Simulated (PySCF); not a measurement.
Predicted microwave data (PBE0-D3(BJ)/def2-SVP geometry optimisation, gas phase (PySCF)) for one isomer of C3H6N2:

```
Rotational constants : A = 35486, B = 2347, C = 2204 MHz
Dipole components    : |μa| = 1.39 D, |μb| = 1.42 D, |μc| = 0.89 D
Inertial defect      : -0.33 u·Å²
κ                    : -0.99
```

Task: Which structure is it? (One computed conformer of each.)
A. `[H]/[N:1]=[CH:2]\[C@@H:3]1[CH2:4][NH:5]1` with N1–C2–C3–C4 67°
B. `[NH2:1][CH2:2][C@H:3]1[CH:4]=[N:5]1` with H–N1–C2–C3 55° and -61°, N1–C2–C3–C4 -135°
C. `[CH2:1]=[CH:2]/[CH:3]=[N:4]/[NH2:5]` with C1–C2–C3–N4 180°, C3–N4–N5–H 21° and 160°

Result: C. It is C=C/C=N/N, a near-prolate asymmetric top. The candidates at the same level (rigid rotor, commonest isotopes):

```csv
SMILES,A (MHz),B (MHz),C (MHz),μa (D),μb (D),μc (D),Δ (u·Å²),point group,rotor
NC[C@H]1C=N1,15337,3387,3090,1.11,1.52,0.90,-18.65,C1,near-prolate asymmetric top
[H]/N=C\[C@@H]1CN1,12302,4020,3708,3.45,1.49,0.99,-30.51,C1,near-prolate asymmetric top
C=C/C=N/N,35486,2347,2204,1.39,1.42,0.89,-0.33,–,near-prolate asymmetric top
```

`NC[C@H]1C=N1` has A 57 % too low; `[H]/N=C\[C@@H]1CN1` has B 71 % too high. No structure here is proved a minimum.

Cost: 3 timed runs behind this (PBE0-D3(BJ)/def2-SVP geometry optimisation; inputs of 11 atoms) took 11 to 20 s of wall time each, on one thread of Arm Neoverse V1 (where recorded). Some hosts were shared with other jobs.
